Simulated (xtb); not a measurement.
xtb input:

```bash
xtb mol.xyz --gfn 2 --sp --chrg 1 --uhf 1
```
mol.xyz:
```
10

C     -0.00022290     0.00111095     2.05650231
C     -0.00006510     0.00032447     0.60063127
C      0.00006510    -0.00032447    -0.60063127
C      0.00022290    -0.00111095    -2.05650231
H     -0.00898307     1.02015988     2.44984108
H     -0.87824496    -0.51564395     2.45057652
H      0.88643126    -0.50054473     2.45075963
H     -0.00845189     1.01751241    -2.45094375
H      0.88696243    -0.50319220    -2.45002519
H     -0.87771378    -0.51829141    -2.45020830
```

Question: What final total energy does it print?

Answer: -11.04876 Eh (GFN2-xTB).
